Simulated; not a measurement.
Reaction: HOCl (SMILES OCl) → HOCl+ (parent SMILES OCl, doublet) + e-
Each species at its own B3LYP-D3(BJ)/def2-TZVP minimum.

Quantity: adiabatic ionisation energy (0 K, harmonic B3LYP-D3(BJ) zero-point energies), in eV. UHF or UKS for unpaired electrons; spin-orbit terms are left out. CBS(X,Y): correlation extrapolated as X^-3, Hartree-Fock from the larger set (Q,5: extrapolated as (X+1)exp(-9√X)). A bracket is a step between two methods taken in the basis named. Functionals run without relativity, which enters their misses. Double hybrids freeze cores in their MP2 part. '+ core + X2C': CCSD(T) terms for core correlation (cc-pwCVTZ, 1s frozen past Ne) and scalar relativity (cc-pVTZ-DK).

Measured: 11.12 eV (CCCBDB table in ASE).

Q: How far off this value is PBE/def2-TZVPD, in which direction, and which of these levels come nearer: r2SCAN/def2-TZVPD, B3LYP/def2-TZVPD, PBE0/def2-TZVPD, wB97M-V/def2-TZVPD, B2PLYP/def2-TZVPD, CCSD(T)/CBS(cc-pV(Q+d)Z,cc-pV(5+d)Z) + core + X2C?

A: PBE gives 10.75 eV, 0.37 eV below it. Errors of the others: r2SCAN/def2-TZVPD -0.29; B3LYP/def2-TZVPD -0.13; PBE0/def2-TZVPD -0.23; wB97M-V/def2-TZVPD -0.15; B2PLYP/def2-TZVPD -0.21; CCSD(T)/CBS(cc-pV(Q+d)Z,cc-pV(5+d)Z) + core + X2C 0.02; CCSD(T)/CBS(cc-pV(Q+d)Z,cc-pV(5+d)Z) + [CCSDT(Q) - CCSD(T)]/cc-pV(T+d)Z + core + X2C 0.00 eV. Nearer than PBE: r2SCAN/def2-TZVPD, B3LYP/def2-TZVPD, PBE0/def2-TZVPD, wB97M-V/def2-TZVPD, B2PLYP/def2-TZVPD, CCSD(T)/CBS(cc-pV(Q+d)Z,cc-pV(5+d)Z) + core + X2C, CCSD(T)/CBS(cc-pV(Q+d)Z,cc-pV(5+d)Z) + [CCSDT(Q) - CCSD(T)]/cc-pV(T+d)Z + core + X2C.
